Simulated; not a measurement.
Program: an electronic-structure code. Geometries: PBE0-D4/def2-TZVP. ΔE: electronic, gas phase. CBS: MP2 limit from def2 TZ/QZ plus the TZ coupled-cluster correction, frozen cores. Double bonds are as drawn, so ΔE can hold a change between cis and trans. DFT in def2-TZVPP. B3LYP here is the variant with VWN-RPA as its local correlation; programs differ in this. Each species was taken in one conformer, which may not be the lowest.

Consider the substitution at a C–C bond: `C/N=C(\C)S` + `CC(=N)N` → `C/N=C(\C)N` + `C/N=C/S`.

```
             level  ΔE (kJ/mol)
           ωB97X-V         43.5
             B3LYP         37.4
     HF/def2-TZVPP         40.9
    MP2/def2-TZVPP         46.9
CCSD(T)/def2-TZVPP         44.0
     HF/def2-QZVPP         40.2
     MP2/CBS(def2)         47.3
    CCSD/CBS(def2)         44.0
```

(1) What does CCSD(T)/CBS give? (Estimate.)

Largest T1 diagnostic among the species: 0.013.

Answers

(1) Computed: +44.4 kJ/mol. The listed levels differ from it by -0.9, -7.0, -3.5, 2.5, -0.4, -4.2, 2.9, -0.4 kJ/mol.

In def2-TZVPP, CCSD(T) changes the Hartree–Fock value by +3.1 kJ/mol (the triples alone add +0.5 kJ/mol) and MP2 changes it by +6.0 kJ/mol.

CCSD(T)/CBS has its own doubt, a few kJ/mol and more with outer-core shells, so smaller differences from it don't rank the levels.

Wall-clock times of runs on species here (9 to 13 atoms): PBE0-D4/def2-TZVPP single point (4 runs), 2.7 to 3.1 s each; MP2/def2-QZVPP single point (4 runs), 24 to 28 s each; PBE0-D4/def2-TZVP relaxation (4 runs), 23 to 31 s each; CCSD(T)/def2-TZVPP single point (4 runs), 82 s to 3.5 min each. They ran on 2 to 4 threads of Arm Neoverse V1. The hosts were shared with other jobs. The program was a development build.
